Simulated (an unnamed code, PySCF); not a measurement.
acetone cation (C3H6O), SMILES CC(C)=O (connectivity only; charge and spin as stated), charge +1, multiplicity 2. Atoms are numbered in the order given.

```xyz
10

C     -1.2751    -0.0953    -0.6996
C     -0.0072    -0.0048     0.1104
C      1.3523     0.0983    -0.5322
O     -0.0836    -0.0153     1.3212
H     -1.1078    -0.8414    -1.4935
H     -1.4048     0.9004    -1.1622
H     -2.1409    -0.3443    -0.0741
H      2.1324     0.3352     0.2014
H      1.5401    -0.8893    -0.9923
H      1.2852     0.8584    -1.3276
```
Charge +1, spin multiplicity 2.

Geometry optimised at r2SCAN-D4/def2-SVP. The multiplicity is an assumed one; other spin states were not compared.

Two levels are set side by side: PBE-D3(BJ)/def2-SVP (unnamed code) and r2SCAN-D4/def2-SVP (PySCF). Each level has its own optimised geometry; the coordinates shown are those of the second. Frequencies come from the Hessian of PySCF at each geometry. Differences are taken from unrounded values.

```
quantity                            r2SCAN-D4
----------------------------------  ---------
mean bond length (Å)                    1.204
bond C1–C2 (Å)                          1.507
bond C2–C3 (Å)                          1.507
bond C2–O4 (Å)                          1.213
bond C1–H5 (Å)                          1.102
bond C1–H6 (Å)                          1.106
bond C1–H7 (Å)                          1.097
bond C3–H8 (Å)                          1.097
bond C3–H9 (Å)                          1.106
bond C3–H10 (Å)                         1.102
highest harmonic wavenumber (cm⁻¹)       3210
mean harmonic wavenumber (cm⁻¹)          1483
zero-point energy (kcal/mol)            50.89
```

### Question
What does PBE-D3(BJ) give, and how far is it from r2SCAN-D4? (Estimate from the structure and the level; the computed values follow.)

### Answer

```csv
quantity,PBE-D3(BJ),PBE-D3(BJ) minus r2SCAN-D4
mean bond length (Å),1.213,0.009
bond C1–C2 (Å),1.522,0.015
bond C2–C3 (Å),1.522,0.015
bond C2–O4 (Å),1.214,0.000
bond C1–H5 (Å),1.110,0.008
bond C1–H6 (Å),1.113,0.008
bond C1–H7 (Å),1.104,0.008
bond C3–H8 (Å),1.104,0.008
bond C3–H9 (Å),1.113,0.008
bond C3–H10 (Å),1.110,0.008
highest harmonic wavenumber (cm⁻¹),3139,-71
mean harmonic wavenumber (cm⁻¹),1440,-43
zero-point energy (kcal/mol),49.42,-1.47
```
